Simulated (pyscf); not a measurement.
H₂N–SiH(NH₂)–F + H atom (H•) -> ammonia (NH₃) + H₂N–SiH•–F, a substitution at N (doublet surface; N–Si broken, H–N formed). Structures and frequencies: ωB97X-D3(BJ)/def2-SVP in PySCF. Energies in kcal/mol from the separated reactants.

Small-basis levels: PySCF, no dispersion term, spherical d functions. AM1 to PM7: differences of heats of formation from MOPAC, which are fitted to 298 K values and so differ in kind from electronic energies by zero-point and thermal terms. GFN2-xTB: tblite. Open shells are spin-unrestricted. 

```
level                      barrier  reaction energy
----------------------  ----------  ---------------
HF/6-31G*               (withheld)            +10.2
BP86/6-31G*                    7.4             -2.0
B3LYP/STO-3G                  17.6            -16.0
M06-2X/6-31G*                 21.2             +6.8
B3LYP/6-311+G**               11.5             -3.5
B3LYP/def2-SVP                13.9             +1.0
GFN2-xTB                      34.9            +17.7
AM1                            0.7            -18.3
PM3                     (withheld)            -15.6
ωB97M-D3(BJ)/def2-TZVP  (withheld)             +6.0
```

Q: What belongs in the gaps?

A: 
- HF/6-31G*, barrier: 43.2
- PM3, barrier: -17.9
- ωB97M-D3(BJ)/def2-TZVP, barrier: 19.8

Against the last row the barrier runs from -37.6 (PM3) to +23.4 kcal/mol (HF/6-31G*). At PM3 this geometry lies under both the reactants and the products, so the entry is no barrier of that level: it is a single point on another level's saddle. ωB97M-D3(BJ)/def2-TZVP has limits of its own. On the product side the descent ends in a complex, 6.5 kcal/mol under the separated species and 22.4 kcal/mol under the saddle at ωB97X-D3(BJ)/def2-TZVP. At ωB97X-D3(BJ)/def2-TZVP the barrier from the zero used here is 22.3 kcal/mol. The same reactants have a lower exit, to H₂N–Si•(NH₂)–F + H₂ (barrier +6.0 kcal/mol at ωB97M-D3(BJ)/def2-TZVP, against +19.8 kcal/mol here). One saddle was located; it need not be the lowest between these sides. The angle at the attacked N is 129°.
